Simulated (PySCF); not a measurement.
# N2H (dinitrogen monohydride): levels of theory compared

Aim: a comparison of 6 runs (UB2PLYP/STO-3G, UM06-2X/STO-3G, UPBE/STO-3G, UPBE0/STO-3G, UCCSDT/STO-3G, ROCCSD(T)/STO-3G) of N2H (dinitrogen monohydride). 

Program for the calculation: PySCF 2.14.0.

10 further runs of the same task are left out: 10 set aside as unsound or not needed.

## Step 1: The system as given

N2H has 3 atoms, charge 0, and is taken as a doublet. SMILES: `[N]=N`. The N2–H3 distance was set to 2.904 Å, away from the relaxed value. At this shape a bond of the SMILES string is far longer than usual.

Bond lengths: N1–N2 1.164 Å.

## Step 2: The energy at UB2PLYP/STO-3G (run 1)

run.py reads:

```python
from pyscf import gto, dft, mp

system = gto.M(
    atom='''
N      2.130084    -4.649845     0.681722
N      0.319027    -3.789906    -0.221491
H     -0.892026     1.560574    -0.325940
''',
    max_memory=1860,
    spin=1,
    verbose=3,
    basis='sto-3g',
    unit='bohr',
)

calc0 = dft.UKS(system, xc='0.53*HF + 0.47*B88, 0.73*LYP')
calc0.conv_tol = 1e-10
calc0.grids.level = 5
calc0.kernel()
if not calc0.converged:
    calc0 = calc0.newton().run(calc0.mo_coeff, calc0.mo_occ)

pt = mp.MP2(calc0, frozen=2).run()
e_tot = calc0.e_tot + 0.27 * pt.e_corr
print('PT2 part  %.8f' % (0.27 * pt.e_corr))
print('Final energy', e_tot)
```

Command:

```console
$ OMP_NUM_THREADS=1 python run.py
```

The program printed:

```text
WARN: HOMO -0.12355917881716 >= LUMO -0.123559178817159

converged SCF energy = -108.336971312352  <S^2> = 0.75001513  2S+1 = 2.0000151
E(UMP2) = -108.575498280685  E_corr = -0.238526968333025
E(SCS-UMP2) = -108.568250903108  E_corr = -0.231279590755751
PT2 part  -0.06440228
Final energy -108.40137359380182
```

Wall time 2.2 s (1 thread of Arm Neoverse V1, shared host); peak memory 0.17 GiB.

## Step 3: The energy at UM06-2X/STO-3G (run 2)

calc.py reads:

```python
from pyscf import gto, dft

system = gto.M(
    atom='N 1.127192 -2.460592 0.360752; N 0.168822 -2.005532 -0.117208; H -0.472040 0.825820 -0.172480',
    charge=0,
    basis='sto-3g',
    spin=1,
    verbose=3,
    max_memory=1860,
)

ks = dft.UKS(system)
ks.xc = 'm06-2x'
ks.conv_tol = 1e-10
ks.grids.level = 5
ks.kernel()
if not ks.converged:
    ks = ks.newton().run(ks.mo_coeff, ks.mo_occ)

e_final = ks.e_tot
print(f'total energy: {e_final:.8f} hartree')
```

Command:

```console
$ OMP_NUM_THREADS=1 python calc.py
```

The program printed:

```text
converged SCF energy = -108.527433590973  <S^2> = 0.75001033  2S+1 = 2.0000103
total energy: -108.52743359 hartree
```

Wall time 2.9 s (1 thread of Arm Neoverse V1, shared host); peak memory 0.17 GiB.

Runs 3 to 5 aren't shown in full; the table further down has their settings and results.

## Step 4: A single-point energy at ROCCSD(T)/STO-3G (run 6)

input.py reads:

```python
from pyscf import gto, scf, cc

molecule = gto.Mole()
molecule.atom = '''
N        1.127192      -2.460592       0.360752
N        0.168822      -2.005532      -0.117208
H       -0.472040       0.825820      -0.172480
'''
molecule.max_memory = 1860
molecule.charge = 0
molecule.basis = 'sto-3g'
molecule.spin = 1
molecule.verbose = 4
molecule.build()

mf = scf.ROHF(molecule)
mf.conv_tol = 1e-10
mf.kernel()
if not mf.converged:
    mf = mf.newton().run(mf.mo_coeff, mf.mo_occ)

mycc = cc.CCSD(mf, frozen=2)
mycc.kernel()
e_t = mycc.ccsd_t()
etot = mycc.e_tot + e_t
print('Final energy', etot)
```

Command:

```console
$ OMP_NUM_THREADS=1 python input.py
```

The program printed:

```text
PySCF version 2.14.0

[INPUT] num. atoms = 3
[INPUT] num. electrons = 15
[INPUT] charge = 0
[INPUT] spin (= nelec alpha-beta = 2S) = 1
[INPUT] symmetry False subgroup None
[INPUT] Mole.unit = angstrom
[INPUT] Symbol           X                Y                Z      unit          X                Y                Z       unit  Magmom
[INPUT]  1 N      1.127192000000  -2.460592000000   0.360752000000 AA    2.130084169801  -4.649844984296   0.681722478889 Bohr   0.0
[INPUT]  2 N      0.168822000000  -2.005532000000  -0.117208000000 AA    0.319027343801  -3.789906214051  -0.221491019608 Bohr   0.0
[INPUT]  3 H     -0.472040000000   0.825820000000  -0.172480000000 AA   -0.892026319840   1.560573628188  -0.325939961965 Bohr   0.0

[... 46 lines left out ...]
converged SCF energy = -107.964218171639
[... 1 line left out ...]
WARN: RCCSD method does not support ROHF method. ROHF object is converted to UHF object and UCCSD method is called.
[... 12 lines left out ...]
Init t2, MP2 energy = -0.179226209273016
[... 13 lines left out ...]
UCCSD converged
[... 2 lines left out ...]
Final energy -108.13828355515287
```

Wall time 0.81 s (1 thread of Arm Neoverse V1, shared host); peak memory 0.12 GiB.

## Step 5: All runs side by side

```tsv
run	level	frozen core orbitals	integration grid	energy (Eh)	dipole moment (D) of the reference	HOMO energy (eV)	LUMO energy (eV)	wall time
1	UB2PLYP/STO-3G	2	5	-108.401374	0.00	-8.94	3.26	2.2 s
2	UM06-2X/STO-3G	–	5	-108.527434	0.01	-8.51	2.79	2.9 s
3	UPBE/STO-3G	–	5	-108.414677	0.02	-5.00	-0.22	1.8 s
4	UPBE0/STO-3G	–	5	-108.421577	0.01	-6.96	1.21	1.9 s
5	UCCSDT/STO-3G	2	–	-108.138397	0.00	-12.60	6.83	1.1 s
6	ROCCSD(T)/STO-3G	2	–	-108.138284	0.00	–	–	0.81 s
```

## Step 6: Results

```
                                          quantity          value
                               run 6: total energy  -108.13828 Eh
       run 6: dipole moment (Hartree–Fock density)         0.00 D
run 6: correlation energy (2 core orbitals frozen)     -174.1 mEh
                             run 6: (T) correction      -1.97 mEh
          run 6: ⟨S²⟩ of the reference determinant          0.750
                              run 6: T1 diagnostic          0.004
```

What this shows: Totals of different functionals can't be ranked against each other. In runs 1, 2, 3, 4, 5, 6 the basis is minimal, so the values are rough. All runs together took 11 s, the longest 2.9 s.
